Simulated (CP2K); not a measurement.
**Two attempts at CH3FS (SMILES FCS)**

Aim: energy and gradient of CH3FS at B3LYP-D4/TZVP-MOLOPT-SCAN-GTH (core potential, admm type typed, ngrids 4).

The calculation is run with CP2K 2026.2.

**1. The molecule**

The species is CH3FS (6 atoms), meant as a singlet with charge 0. SMILES: `FCS`. The shape is that of a GFN2-xTB optimisation. This is one conformer, not always the lowest.

Bond lengths: F1–C2 1.359 Å, C2–S3 1.820 Å, C2–H4 1.093 Å, C2–H5 1.092 Å, S3–H6 1.332 Å. Angles: F1–C2–S3 111.9°, F1–C2–H4 107.9°, F1–C2–H5 108.3°, S3–C2–H4 110.2°, S3–C2–H5 106.9°, C2–S3–H6 95.9°, H4–C2–H5 111.7°.

**2. First attempt**

File qs.inp:

```
&FORCE_EVAL
 METHOD QUICKSTEP
 &DFT
  BASIS_SET_FILE_NAME BASIS_MOLOPT_UZH
  BASIS_SET_FILE_NAME BASIS_ADMM_UZH
  POTENTIAL_FILE_NAME POTENTIAL_UZH
  CHARGE 0
  MULTIPLICITY 1
  # Quickstep
  &QS
   METHOD GPW
   EPS_DEFAULT 1.0E-10
  &END QS
  &GRID
   CUTOFF 450
   REL_CUTOFF 40
   NGRIDS 4
  &END MGRID
  &POISSON
   PERIODIC NONE
   POISSON_SOLVER MULTIPOLE
  &END POISSON
  # SCF settings
  &SCF
   SCF_GUESS ATOMIC
   EPS_SCF 1.0E-07
   MAX_SCF 80
   ADDED_MOS 10
   &DIAGONALIZATION
    ALGORITHM STANDARD
   &END DIAGONALIZATION
   &MIXING
    METHOD DIRECT_P_MIXING
    ALPHA 0.4
   &END MIXING
  &END SCF
  # exchange and correlation
  &XC
   &XC_FUNCTIONAL
    &HYB_GGA_XC_B3LYP
    &END HYB_GGA_XC_B3LYP
   &END XC_FUNCTIONAL
   # exact exchange
   &HF
    FRACTION 0.2
    &SCREENING
     EPS_SCHWARZ 1.0E-09
     SCREEN_ON_INITIAL_P F
    &END SCREENING
    &INTERACTION_POTENTIAL
     POTENTIAL_TYPE COULOMB
    &END INTERACTION_POTENTIAL
    &MEMORY
     MAX_MEMORY 1050
    &END MEMORY
   &END HF
   &VDW_POTENTIAL
    POTENTIAL_TYPE PAIR_POTENTIAL
    &PAIR_POTENTIAL
     TYPE DFTD4
     REFERENCE_FUNCTIONAL B3LYP
    &END PAIR_POTENTIAL
   &END VDW_POTENTIAL
  &END XC
  &AUXILIARY_DENSITY_MATRIX_METHOD
   METHOD BASIS_PROJECTION
   ADMM_PURIFICATION_METHOD NONE
   EXCH_CORRECTION_FUNC NONE
  &END AUXILIARY_DENSITY_MATRIX_METHOD
  &PRINT
   &MOMENTS
    PERIODIC F
    REFERENCE COM
    MAX_MOMENT 1
   &END MOMENTS
   &MO ON
    ENERGIES T
    OCCUPATION_NUMBERS T
    NDIGITS 6
    &EACH
     QS_SCF 0
    &END EACH
    ADD_LAST NUMERIC
   &END MO
   &HIRSHFELD OFF
   &END HIRSHFELD
  &END PRINT
 &END DFT
 # atoms, cell and kinds
 &SUBSYS
  # vacuum box
  &CELL
   ABC [angstrom] 8.5 9.5 9.5
   PERIODIC NONE
  &END CELL
  &COORD
   F      0.660330     0.135400    -1.309560
   C     -0.026920    -0.408200    -0.271110
   S     -0.806520     0.866730     0.767160
   H      0.674290    -1.000380     0.321980
   H     -0.832700    -1.023660    -0.676800
   H      0.331510     1.430100     1.168340
  &END COORD
  &TOPOLOGY
   &CENTER_COORDINATES
   &END CENTER_COORDINATES
  &END TOPOLOGY
  &KIND F
   BASIS_SET ORB TZVP-MOLOPT-SCAN-GTH-q7
   BASIS_SET AUX_FIT admm-dz-q7
   POTENTIAL GTH-PBE0-q7
  &END KIND
  &KIND C
   BASIS_SET ORB TZVP-MOLOPT-SCAN-GTH-q4
   BASIS_SET AUX_FIT admm-dz-q4
   POTENTIAL GTH-PBE0-q4
  &END KIND
  &KIND S
   BASIS_SET ORB TZVP-MOLOPT-SCAN-GTH-q6
   BASIS_SET AUX_FIT admm-dz-q6
   POTENTIAL GTH-PBE0-q6
  &END KIND
  &KIND H
   BASIS_SET ORB TZVP-MOLOPT-SCAN-GTH-q1
   BASIS_SET AUX_FIT admm-dz-q1
   POTENTIAL GTH-PBE0-q1
  &END KIND
 &END SUBSYS
 # extra output
 &PRINT
  &FORCES ON
  &END FORCES
 &END PRINT
&END FORCE_EVAL
&GLOBAL
 PROJECT qs
 RUN_TYPE ENERGY_FORCE
 PRINT_LEVEL MEDIUM
&END GLOBAL
```

Launch:

```
$ OMP_NUM_THREADS=1 cp2k.psmp -i qs.inp -o qs.out
```

Standard output:

```text
Possible matches for unknown subsection

 GRID

   subsection MGRID in section %__ROOT__%FORCE_EVAL%DFT score:  109
   keyword LSD in section %__ROOT__%FORCE_EVAL%DFT score:  107
   subsection SIC in section %__ROOT__%FORCE_EVAL%DFT score:  107
   subsection PRINT in section %__ROOT__%FORCE_EVAL%DFT score:  107
   keyword UKS in section %__ROOT__%FORCE_EVAL%DFT score:  106

 *******************************************************************************
 *   ___                                                                       *
 *  /   \                                                                      *
 * [ABORT]                                                                     *
 *  \___/                 unknown subsection GRID of section DFT               *
 *    |                                                                        *
 *  O/|                                                                        *
 * /| |                                                                        *
 * / \                                               input/input_parsing.F:192 *
 *******************************************************************************

 ===== Routine Calling Stack =====

            4 section_vals_parse
            3 section_vals_parse
            2 section_vals_parse
            1 read_input
```

Wall time 0.93 s (1 thread of Intel Xeon 6975P-C (Granite Rapids), shared host); peak memory 0.16 GiB.

**3. Diagnosis**

The input was rejected.

The log says `\___/                 unknown subsection GRID of section DFT`. What is wrong: unknown section.

**4. Second attempt**

File gas.inp:

```
&GLOBAL
   PROJECT gas
   RUN_TYPE ENERGY_FORCE
   PRINT_LEVEL MEDIUM
&END GLOBAL

&FORCE_EVAL
   METHOD QUICKSTEP
   &DFT
      BASIS_SET_FILE_NAME BASIS_MOLOPT_UZH
      BASIS_SET_FILE_NAME BASIS_ADMM_UZH
      POTENTIAL_FILE_NAME POTENTIAL_UZH
      CHARGE 0
      MULTIPLICITY 1
      ! Quickstep
      &QS
         METHOD GPW
         EPS_DEFAULT 1.0E-10
      &END QS
      ! plane-wave cutoff in Ry
      &MGRID
         CUTOFF 450
         REL_CUTOFF 40
         NGRIDS 4
      &END MGRID
      &POISSON
         PERIODIC NONE
         POISSON_SOLVER MULTIPOLE
      &END POISSON
      ! self-consistent field
      &SCF
         SCF_GUESS ATOMIC
         EPS_SCF 1.0E-07
         MAX_SCF 80
         ADDED_MOS 10
         &DIAGONALIZATION
            ALGORITHM STANDARD
         &END DIAGONALIZATION
         &MIXING
            METHOD DIRECT_P_MIXING
            ALPHA 0.4
         &END MIXING
      &END SCF
      ! functional
      &XC
         &XC_FUNCTIONAL
            &HYB_GGA_XC_B3LYP
            &END HYB_GGA_XC_B3LYP
         &END XC_FUNCTIONAL
         &HF
            FRACTION 0.2
            &SCREENING
               EPS_SCHWARZ 1.0E-09
               SCREEN_ON_INITIAL_P F
            &END SCREENING
            &INTERACTION_POTENTIAL
               POTENTIAL_TYPE COULOMB
            &END INTERACTION_POTENTIAL
            &MEMORY
               MAX_MEMORY 1050
            &END MEMORY
         &END HF
         &VDW_POTENTIAL
            POTENTIAL_TYPE PAIR_POTENTIAL
            &PAIR_POTENTIAL
               TYPE DFTD4
               REFERENCE_FUNCTIONAL B3LYP
            &END PAIR_POTENTIAL
         &END VDW_POTENTIAL
      &END XC
      &AUXILIARY_DENSITY_MATRIX_METHOD
         METHOD BASIS_PROJECTION
         ADMM_PURIFICATION_METHOD NONE
         EXCH_CORRECTION_FUNC NONE
      &END AUXILIARY_DENSITY_MATRIX_METHOD
      ! extra output
      &PRINT
         &MOMENTS
            PERIODIC F
            REFERENCE COM
            MAX_MOMENT 1
         &END MOMENTS
         &MO ON
            ENERGIES T
            OCCUPATION_NUMBERS T
            NDIGITS 6
            &EACH
               QS_SCF 0
            &END EACH
            ADD_LAST NUMERIC
         &END MO
         &HIRSHFELD OFF
         &END HIRSHFELD
      &END PRINT
   &END DFT
   &SUBSYS
      ! box in angstrom
      &CELL
         ABC [angstrom] 8.5 9.5 9.5
         PERIODIC NONE
      &END CELL
      &COORD
         F      0.660330     0.135400    -1.309560
         C     -0.026920    -0.408200    -0.271110
         S     -0.806520     0.866730     0.767160
         H      0.674290    -1.000380     0.321980
         H     -0.832700    -1.023660    -0.676800
         H      0.331510     1.430100     1.168340
      &END COORD
      &TOPOLOGY
         &CENTER_COORDINATES
         &END CENTER_COORDINATES
      &END TOPOLOGY
      &KIND F
         BASIS_SET ORB TZVP-MOLOPT-SCAN-GTH-q7
         BASIS_SET AUX_FIT admm-dz-q7
         POTENTIAL GTH-PBE0-q7
      &END KIND
      &KIND C
         BASIS_SET ORB TZVP-MOLOPT-SCAN-GTH-q4
         BASIS_SET AUX_FIT admm-dz-q4
         POTENTIAL GTH-PBE0-q4
      &END KIND
      &KIND S
         BASIS_SET ORB TZVP-MOLOPT-SCAN-GTH-q6
         BASIS_SET AUX_FIT admm-dz-q6
         POTENTIAL GTH-PBE0-q6
      &END KIND
      &KIND H
         BASIS_SET ORB TZVP-MOLOPT-SCAN-GTH-q1
         BASIS_SET AUX_FIT admm-dz-q1
         POTENTIAL GTH-PBE0-q1
      &END KIND
   &END SUBSYS
   ! extra output
   &PRINT
      &FORCES ON
      &END FORCES
   &END PRINT
&END FORCE_EVAL
```

Launch:

```
$ OMP_NUM_THREADS=1 cp2k.psmp -i gas.inp -o gas.out
```

Standard output (excerpt; [...] marks lines left out):

```text
CP2K| version string:                                       CP2K version 2026.2
[...]
 GLOBAL| Method name                                                        CP2K
[...]
 GLOBAL| Run type                                                   ENERGY_FORCE
[...]
 DFT| Spin restricted Kohn-Sham (RKS) calculation                            RKS
 DFT| Multiplicity                                                             1
[...]
 DFT| Charge                                                                   0
[...]
 FUNCTIONAL| HYB_GGA_XC_B3LYP:
[...]
 QS| Method:                                                                 GPW
[...]
 QS| Density cutoff [a.u.]:                                                225.0
[...]
 QS| Relative density cutoff [a.u.]:                                        20.0
[...]
                             - Atoms:                                          6
[...]
                             - Spherical basis functions:                     69
[...]
 Number of electrons:                                                         20
[...]
     1 P_Mix/Diag. 0.40E+00    2.1     4.91589467       -39.8551612720 -3.99E+01
[...]
    17 DIIS/Diag.  0.65E-07    2.1     0.00000003       -41.8152604339  2.13E-14
  *** SCF run converged in    17 steps ***
[...]
  Overlap energy of the core charge distribution:               0.00000086084382
  Self energy of the core charge distribution:               -107.02396031945828
  Core Hamiltonian energy:                                     28.90250871123775
  Hartree energy:                                              45.91004902652838
  Exchange-correlation energy:                                 -7.92717698093116
  Hartree-Fock Exchange energy:                                -1.67199640367321
  Dispersion energy:                                           -0.00468532848610
  Total energy:                                               -41.81526043393881
[...]
  Dipole moment [Debye]
    X=  0.2589032E+00 Y= -0.1047789E+01 Z=  0.9628520E+00  Total=      1.4463665
  Decoupling Energy:                                               0.0001670019
 ENERGY| Total FORCE_EVAL ( QS ) energy [hartree]            -41.815260433938491
[...]
```

Run time: 35 s. Hardware: 1 thread of Intel Xeon 6975P-C (Granite Rapids), shared host; peak memory 0.94 GiB.

**5. Outcome**

Level: B3LYP-D4/TZVP-MOLOPT-SCAN-GTH (core potential, admm type typed, ngrids 4).

| quantity | value |
| --- | --- |
| total energy | -41.81526 Eh |
| dipole moment | 1.45 D |
| HOMO energy | -7.17 eV |
| LUMO energy | 0.48 eV |
| HOMO–LUMO gap | 7.65 eV |
| dispersion energy | -12.30 kJ/mol |

In words: Mulliken charges run from -0.28 on F1 to +0.29 on C2.
